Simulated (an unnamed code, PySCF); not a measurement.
Species: C4H6, charge 0, singlet. C4H6 (SMILES C1[C@H]2C[C@@H]12).
B3LYP-D3(BJ)/def2-TZVP minimum from the unnamed code:
```xyz
10

C     -0.0068     1.1349     0.3090
C      0.0062    -1.1329     0.3165
C      0.7428     0.0032    -0.3166
C     -0.7422    -0.0053    -0.3179
H     -0.0083     1.2368     1.3937
H     -0.0117     2.0774    -0.2278
H      0.0058    -1.2276     1.4018
H      0.0121    -2.0789    -0.2142
H      1.4255     0.0044    -1.1486
H     -1.4234    -0.0119    -1.1511
```
Charge 0, spin multiplicity 1.

Atomisation energy term by term, kcal/mol (programs: the unnamed code). Open shells are spin-unrestricted; no spin-orbit coupling. Cores are frozen in correlated methods. Rows without X2C or -DK are non-relativistic. CBS(X,Y): correlation extrapolated as X^-3, Hartree-Fock from the larger set. A bracket is a step between two methods taken in the basis named. 'core' is core correlation in cc-pwCVTZ, 'X2C' scalar relativity in cc-pVTZ-DK, both at CCSD(T). For partners of very few electrons the exact lower level stands in for a higher one.

```csv
term,basis,kcal/mol
Hartree-Fock,cc-pVQZ,729.12
CCSD correlation,"CBS(cc-pVTZ,cc-pVQZ)",237.45
(T),"CBS(cc-pVTZ,cc-pVQZ)",16.25
CCSDT(Q) - CCSD(T),cc-pVDZ,0.36
core correlation,cc-pwCVTZ,4.67
scalar relativity,"X2C, cc-pVTZ-DK",-0.76
minus zero-point energy,Hessian by PySCF at B3LYP-D3(BJ)/def2-TZVP,-54.10
sum: D0,,933.0
```
